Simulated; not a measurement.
The gradient vanishes at this geometry of hydrogen peroxide (point group C2).

```xyz
4

O     -0.6912     0.2424     0.2597
O      0.6807     0.2761    -0.2540
H     -1.1208    -0.2773    -0.4482
H      1.1314    -0.2412     0.4424
```
Charge 0, spin multiplicity 1.

**Question.** A frequency calculation with PBE-D3(BJ)/def2-TZVP, restricted as run follows. What does it show?

**Answer.** Minimum. Vibrational wavenumbers (cm⁻¹): 370, 902, 1268, 1387, 3632, 3632. The finite-difference Hessian keeps the D3 coordination weights fixed.
